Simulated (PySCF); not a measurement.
Consider `C#CCCC` (C5H8). Numbering: `[CH:1]#[C:2][CH2:3][CH2:4][CH3:5]`

These are calculated values, ωB97X-D3(BJ)/ma-def2-TZVP in PySCF (grid level 2) at geometries from PBE0-D3(BJ)/ma-def2-SVP. The prefix ma- adds one diffuse s and one diffuse p function on all atoms but H. Thermal corrections: PBE0-D3(BJ)/ma-def2-SVP frequencies, unscaled, ideal gas at 298.15 K and 1 bar, quasi-RRHO entropy.

Task: Rank these of its positions by gas-phase deprotonation enthalpy, most acidic first.
A. C1 (alkyne carbon)
B. C5 (methyl carbon)

Result: A (1604 kJ/mol), B (1728 kJ/mol).

Not ranked, since the method can't order them against a listed neighbour: C3 (1612 kJ/mol), C4 (1730 kJ/mol).

Task: For C5 (methyl carbon), what are ΔE (electronic) and ΔG(298 K) of the loss of the proton?

Result: ΔE = 1767 and ΔG = 1695 kJ/mol, beside ΔH = 1728 kJ/mol. The product is `C#CCC[CH2-]`.

Task: Of those listed, which site of deprotonation is favoured in 1,4-dioxane (IEF-PCM), and by how much?

Result: C1 (alkyne carbon), by 141 kJ/mol over C5 (methyl carbon); the gas phase favours the same one.

Known limits: the order of C1 and C3, of C5 and C4 is undecided: the gaps lie inside the method's error (some 10 kJ/mol, one structure a species).

The PySCF run behind this (13 atoms in its input) needed 14 min of wall time on one thread of AMD EPYC 9R45, with a peak memory of 0.81 GiB. The host was shared with other jobs.
